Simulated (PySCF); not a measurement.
# Relativistic terms along the 4-electron series

Hartree-Fock calculated with PySCF 2.14 for the closed shells 1s1/2, 2s1/2, each ion in its own even-tempered s, p basis with a Gaussian nucleus. DC is four-component Dirac-Coulomb; Gaunt and Breit enter at first order (for levels, after relaxing the spinors in their mean field); X2C-1e keeps the bare 1/r₁₂; QED is absent.

```json
{"ion": "Be", "E(DC) (hartree)": "-14.576", "DC − non-relativistic (hartree)": "-0.002869", "X2C-1e − DC (hartree)": "0.0003511", "Gaunt (hartree)": "0.0007063", "Breit (hartree)": "0.0007025"}
{"ion": "S¹²⁺", "E(DC) (hartree)": "-296.697", "DC − non-relativistic (hartree)": "-1.023", "X2C-1e − DC (hartree)": "0.03001", "Gaunt (hartree)": "0.06144", "Breit (hartree)": "0.06042"}
{"ion": "Co²³⁺", "E(DC) (hartree)": "-878.443", "DC − non-relativistic (hartree)": "-8.817", "X2C-1e − DC (hartree)": "0.1503", "Gaunt (hartree)": "0.3104", "Breit (hartree)": "0.3047"}
{"ion": "Sr³⁴⁺", "E(DC) (hartree)": "-1782.081", "DC − non-relativistic (hartree)": "-36.02", "X2C-1e − DC (hartree)": "0.4301", "Gaunt (hartree)": "0.8925", "Breit (hartree)": "0.8752"}
{"ion": "Sn⁴⁶⁺", "E(DC) (hartree)": "-3159.778", "DC − non-relativistic (hartree)": "-112.6", "X2C-1e − DC (hartree)": "1.014", "Gaunt (hartree)": "2.097", "Breit (hartree)": "2.054"}
{"ion": "Pm⁵⁷⁺", "E(DC) (hartree)": "-4816.659", "DC − non-relativistic (hartree)": "-260.7", "X2C-1e − DC (hartree)": "1.927", "Gaunt (hartree)": "3.927", "Breit (hartree)": "3.845"}
{"ion": "Hf⁶⁸⁺", "E(DC) (hartree)": "-6899.885", "DC − non-relativistic (hartree)": "-532.7", "X2C-1e − DC (hartree)": "3.382", "Gaunt (hartree)": "6.697", "Breit (hartree)": "6.552"}
{"ion": "Bi⁷⁹⁺", "E(DC) (hartree)": "-9481.581", "DC − non-relativistic (hartree)": "-1001", "X2C-1e − DC (hartree)": "5.673", "Gaunt (hartree)": "10.72", "Breit (hartree)": "10.48"}
{"ion": "Es⁹⁵⁺", "E(DC) (hartree)": "-14368.486", "DC − non-relativistic (hartree)": "-2274", "X2C-1e − DC (hartree)": "11.71", "Gaunt (hartree)": "19.81", "Breit (hartree)": "19.33"}
{"ion": "Lv¹¹²⁺", "E(DC) (hartree)": "-21715.177", "DC − non-relativistic (hartree)": "-5080", "X2C-1e − DC (hartree)": "26.30", "Gaunt (hartree)": "36.33", "Breit (hartree)": "35.38"}
```

Task: With what power of Z does each term grow between Z = 16 and Z = 116?

Result: DC − non-relativistic: 4.30; X2C-1e − DC: 3.42; Gaunt: 3.22; Breit: 3.22. One-electron relativistic terms scale as Z⁴α² at low Z and faster as Zα grows; two-electron ones (picture change, Gaunt, Breit) as Z³α².

Time and hardware: 10 timed runs behind this needed 30 to 94 s of wall time each (median 49 s), on one thread of various AMD EPYC, Arm Neoverse and Intel Xeon processors. The hosts were shared, so the times are rough.
